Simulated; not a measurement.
Reaction: P2 (SMILES P#P) → P2+ (parent SMILES P#P, doublet) + e-
Each species at its own B3LYP-D3(BJ)/def2-TZVP minimum.

Total energies in hartree. Radicals and triplets start from unrestricted determinants; spin-orbit coupling is neglected. Cores are frozen in correlated methods. No relativity. The restricted determinant of P2 (P#P, singlet) is unstable towards broken spin symmetry in at least one set run. The UHF reference of P2+ (parent SMILES P#P, doublet) is spin-contaminated (<S^2> up to 0.43 over the pure value in the sets run). In the runs tabulated here that determinant is a minimum of the SCF energy, but its T1 diagnostic is large (0.084 in the CCSD(T) runs, against 0.017 for P2).

| species | HF/cc-pV(T+d)Z | CCSD(T)/cc-pV(T+d)Z | HF/cc-pV(Q+d)Z | CCSD(T)/cc-pV(Q+d)Z | CCSDT(Q)/cc-pV(Q+d)Z |
|---|---|---|---|---|---|
| 1: P2 (phosphanylidynephosphane, SMILES P#P) | -681.49314 | -681.81064 | -681.49904 | -681.83427 | -681.83720 |
| 2: P2+ (parent SMILES P#P, doublet) | -681.15990 | -681.42814 | -681.16585 | -681.44814 | -681.45254 |

Problem. Work out the adiabatic ionisation energy (0 K, harmonic B3LYP-D3(BJ) zero-point energies) in eV: take Hartree-Fock from cc-pV(Q+d)Z, extrapolate the CCSD(T) correlation energy as X^-3 (X = 3, 4), and add CCSDT(Q) - CCSD(T) in cc-pV(Q+d)Z. The further terms named in the bracket sum to -0.00024 hartree. 1 hartree = 27.211 eV.

Solution. 
Species 1: correlation (64·(-0.33523) - 27·(-0.31750))/37 = -0.34817; step -0.00293; E1 = -681.49904 + (-0.34817) + (-0.00293) = -681.85014
Species 2: correlation (64·(-0.28229) - 27·(-0.26824))/37 = -0.29254; step -0.00440; E2 = -681.16585 + (-0.29254) + (-0.00440) = -681.46279
-1·E1 +1·E2 -0.00024 = 0.38711 hartree = 10.53 eV. Measured: 10.53 eV (CCCBDB table in ASE). The composite differs from it by +0.00 eV; core, relativistic and spin-orbit terms are not in it.
